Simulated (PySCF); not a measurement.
Isomers of C8H11N.

All values: PBE0/pcSseg-1 (PySCF) at GFN2-xTB geometries, gas phase, one conformer each.

Question: Rank by HOMO–LUMO gap, lowest first.
A. `[CH3:1][CH:2]([CH3:3])[c:4]1[cH:5][cH:6][cH:7][cH:8][n:9]1` with C1–C2–C4–C5 119°
B. `[CH3:1]/[CH:2]=[CH:3]/[C:4]([C:5]#[N:6])=[CH:7]\[CH2:8][CH3:9]` with C2–C3–C4–C5 -1°, C4–C7–C8–C9 -120°
C. `[CH3:1][CH2:2][c:3]1[cH:4][cH:5][cH:6][cH:7][c:8]1[NH2:9]` with C1–C2–C3–C4 -94°
D. `[CH3:1][CH2:2][NH:3][c:4]1[cH:5][cH:6][cH:7][cH:8][cH:9]1` with C1–C2–N3–C4 -175°, C2–N3–C4–C5 -19°
E. `N#C[C@@H]1CC[C@H]2C[C@@H]1C2`
F. `[CH3:1][c:2]1[cH:3][cH:4][c:5]([CH2:6][NH2:7])[cH:8][cH:9]1` with C4–C5–C6–N7 -88°, C5–C6–N7–H -59° and 59° (4-methylbenzylamine)

Answer: B (5.46 eV), D (5.75 eV), C (5.91 eV), F (6.27 eV), A (6.58 eV), E (9.30 eV).

Question: Rank by the lowest Hirshfeld charge on any atom, highest value first.
A. `N#C[C@@H]1CC[C@H]2C[C@@H]1C2`
B. `[CH3:1]/[CH:2]=[CH:3]/[C:4]([C:5]#[N:6])=[CH:7]\[CH2:8][CH3:9]` with C2–C3–C4–C5 -1°, C4–C7–C8–C9 -120°
C. `[CH3:1][CH2:2][CH2:3][c:4]1[cH:5][cH:6][n:7][cH:8][cH:9]1` with C1–C2–C3–C4 180°, C2–C3–C4–C5 89°
D. `[CH3:1][CH2:2][NH:3][c:4]1[cH:5][cH:6][cH:7][cH:8][cH:9]1` with C1–C2–N3–C4 -175°, C2–N3–C4–C5 -19°
E. `CN(C)c1ccccc1` (N,N-dimethylaniline)
F. `[CH2:1]=[N:2][C@@:3]12[CH:4]=[CH:5][C@@H:6]([CH2:7][CH2:8]1)[CH2:9]2` with C1–N2–C3–C4 32°

Answer: E (-0.080 e), D (-0.123 e), F (-0.140 e), C (-0.171 e), B (-0.227 e), A (-0.238 e).

Question: Rank by the highest IAO charge on any atom, highest value first.
A. `C#C[C@@H]1C[C@@H]2CC[C@H]1N2`
B. `[CH3:1][CH2:2][NH:3][c:4]1[cH:5][cH:6][cH:7][cH:8][cH:9]1` with C1–C2–N3–C4 -175°, C2–N3–C4–C5 -19°
C. `[CH3:1][CH:2]([CH3:3])[c:4]1[cH:5][cH:6][cH:7][cH:8][n:9]1` with C1–C2–C4–C5 119°

Answer: B (+0.253 e), A (+0.237 e), C (+0.158 e).

All values together:

| SMILES | μ (D) | HOMO (eV) | LUMO (eV) | lowest IAO charge (e) | highest IAO charge (e) | lowest Hirshfeld charge (e) | highest Hirshfeld charge (e) |
| --- | --- | --- | --- | --- | --- | --- | --- |
| Cc1ccc(CN)cc1 | 1.67 | -6.47 | -0.21 | -0.567 (N) | +0.240 (H) | -0.245 (N) | +0.104 (H) |
| CCCc1ccccn1 | 1.87 | -7.24 | -0.64 | -0.418 (C) | +0.158 (H) | -0.154 (N) | +0.075 (C) |
| CN(C)c1ccccc1 | 2.07 | -5.53 | 0.13 | -0.304 (C) | +0.149 (H) | -0.080 (C) | +0.051 (H) |
| C/C=C\C=C\C#CCN | 1.70 | -6.07 | -1.32 | -0.562 (N) | +0.247 (H) | -0.236 (N) | +0.110 (H) |
| C=N[C@@]12C=C[C@@H](CC1)C2 | 1.30 | -6.95 | -0.27 | -0.267 (C) | +0.151 (H) | -0.140 (N) | +0.055 (C) |
| C#C[C@@H]1C[C@@H]2CC[C@H]1N2 | 1.30 | -6.85 | 1.05 | -0.428 (N) | +0.237 (H) | -0.175 (N) | +0.110 (H) |
| C/C=C/C(C#N)=C\CC | 4.46 | -6.87 | -1.41 | -0.422 (C) | +0.159 (H) | -0.227 (N) | +0.079 (C) |
| CCc1ccccc1N | 1.81 | -5.81 | 0.11 | -0.511 (N) | +0.265 (H) | -0.195 (N) | +0.128 (H) |
| N#C[C@@H]1CC[C@H]2C[C@@H]1C2 | 4.32 | -8.54 | 0.76 | -0.275 (C) | +0.164 (H) | -0.238 (N) | +0.085 (C) |
| CC(C)c1ccccn1 | 1.77 | -7.28 | -0.70 | -0.416 (C) | +0.158 (H) | -0.141 (N) | +0.076 (C) |
| CCNc1ccccc1 | 2.06 | -5.65 | 0.10 | -0.421 (C) | +0.253 (H) | -0.123 (N) | +0.120 (H) |
| CCCc1ccncc1 | 2.84 | -7.24 | -0.58 | -0.418 (C) | +0.154 (H) | -0.171 (N) | +0.051 (H) |

Conformers: `[CH3:1][c:2]1[cH:3][cH:4][c:5]([CH2:6][NH2:7])[cH:8][cH:9]1` with C4–C5–C6–N7 -88°, C5–C6–N7–H -59° and 59°; `[CH3:1][CH2:2][CH2:3][c:4]1[cH:5][cH:6][cH:7][cH:8][n:9]1` with C1–C2–C3–C4 -66°, C2–C3–C4–C5 -75°; `[CH3:1]/[CH:2]=[CH:3]\[CH:4]=[CH:5]\[C:6]#[C:7][CH2:8][NH2:9]` with C2–C3–C4–C5 180°, C7–C8–N9–H -59° and 59°; `[CH2:1]=[N:2][C@@:3]12[CH:4]=[CH:5][C@@H:6]([CH2:7][CH2:8]1)[CH2:9]2` with C1–N2–C3–C4 32°; `[CH3:1]/[CH:2]=[CH:3]/[C:4]([C:5]#[N:6])=[CH:7]\[CH2:8][CH3:9]` with C2–C3–C4–C5 -1°, C4–C7–C8–C9 -120°; `[CH3:1][CH2:2][c:3]1[cH:4][cH:5][cH:6][cH:7][c:8]1[NH2:9]` with C1–C2–C3–C4 -94°; `[CH3:1][CH:2]([CH3:3])[c:4]1[cH:5][cH:6][cH:7][cH:8][n:9]1` with C1–C2–C4–C5 119°; `[CH3:1][CH2:2][NH:3][c:4]1[cH:5][cH:6][cH:7][cH:8][cH:9]1` with C1–C2–N3–C4 -175°, C2–N3–C4–C5 -19°; `[CH3:1][CH2:2][CH2:3][c:4]1[cH:5][cH:6][n:7][cH:8][cH:9]1` with C1–C2–C3–C4 180°, C2–C3–C4–C5 89°.

Run times: 12 timed runs behind this (PBE0/pcSseg-1 NMR shielding; inputs of 20 atoms) needed 31 to 60 s of wall time each (median 38 s), on one thread of Arm Neoverse V1 (where recorded). Some hosts were shared with other jobs.
